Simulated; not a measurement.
Reaction (substitution at a C–N bond): `NC(=O)CCl` + CH₃SH → `CSC(=O)CCl` + NH₃

Isolated molecules relaxed with PBE0-D4/def2-TZVP; ΔE leaves out vibrations. CCSD(T)/CBS is the MP2 limit (def2-TZVPP, def2-QZVPP) plus CCSD(T) − MP2 in def2-TZVPP, frozen cores. This one scheme is used for every species. DFT in def2-TZVPP. B3LYP here is the variant with VWN-RPA as its local correlation; programs differ in this. One conformer a species, not always the lowest.

`NC(=O)CCl`:

Z-matrix (Å, degrees):
```
C
Cl 1 1.781
C 1 1.519 2 116.5
H 1 1.089 2 107.8 3 121.4
H 1 1.088 2 107.8 3 -121.4
O 3 1.212 1 117.7 2 -179.6
N 3 1.343 1 117.6 2 0.4
H 7 1.005 3 118.4 1 -180.0
H 7 1.004 3 121.2 1 -0.1
```

CH₃SH:

Z-matrix (Å, degrees):
```
C
S 1 1.806
H 1 1.089 2 111.5
H 1 1.089 2 111.5 3 -123.8
H 1 1.090 2 106.2 3 118.1
H 2 1.342 1 97.1 3 61.9
```

`CSC(=O)CCl`:

```xyz
11

C    -1.928    0.631    0.654
S    -0.363   -0.100    1.131
C     0.399   -0.191   -0.452
O    -0.132    0.145   -1.475
C     1.809   -0.743   -0.398
Cl    2.967    0.603   -0.369
H    -2.436   -0.009   -0.065
H    -1.763    1.614    0.216
H    -2.524    0.721    1.562
H     1.977   -1.346    0.493
H     1.994   -1.326   -1.299
```

NH₃:

Z-matrix (Å, degrees):
```
N
H 1 1.013
H 1 1.013 2 107.1
H 1 1.013 2 107.1 3 -114.5
```

(1) Is it downhill or uphill in electronic energy at CCSD(T)/CBS, and by how much? (Best estimate.)

(2) What do these levels give: PBE-D4, BLYP-D4, B3LYP-D4, PBE-QIDH, B3LYP, r2SCANh, LC-ωPBE, MP2/def2-SVP, CCSD(T)/def2-SVP, MP2/def2-TZVPP, CCSD(T)/def2-TZVPP, SCS-MP2/def2-QZVPP? (An estimate is asked.)

Largest T1 diagnostic among the species: 0.014.

Results:

(1) The calculation gave: Uphill: ΔE = +21.5 kJ/mol.

(2) The program gave: PBE-D4 22.3, BLYP-D4 18.9, B3LYP-D4 27.2, PBE-QIDH 31.7, B3LYP 34.4, r2SCANh 29.9, LC-ωPBE 42.1, MP2/def2-SVP 37.3, CCSD(T)/def2-SVP 39.6, MP2/def2-TZVPP 19.2, CCSD(T)/def2-TZVPP 23.8, SCS-MP2/def2-QZVPP 21.5 kJ/mol.

From PBE to PBE0 (25 % exact exchange), in def2-TZVPP and without D4, ΔE moves by +8.0 kJ/mol. In def2-TZVPP, CCSD(T) changes the Hartree–Fock value by −28.8 kJ/mol (the triples alone add −6.4 kJ/mol) and MP2 changes it by −33.4 kJ/mol.

Wall times of runs on species here (4 to 11 atoms): BLYP-D4/def2-TZVPP single point (4 runs), 0.3 to 3.2 s each; PBE-D4/def2-TZVPP single point (4 runs), 0.4 to 3.8 s each; B3LYP-D4/def2-TZVPP single point (4 runs), 0.5 to 7.5 s each; CCSD(T)/def2-QZVPP single point (2 runs), 10 to 14 s each; MP2/def2-QZVPP single point (2 runs), 28 s each; PBE0-D4/def2-TZVP vibrational analysis (4 runs), 7.5 s to 3.4 min each. They ran on 2 to 4 threads of various AMD EPYC, Arm Neoverse and Intel Xeon processors. The hosts were shared, and the program was a development build.
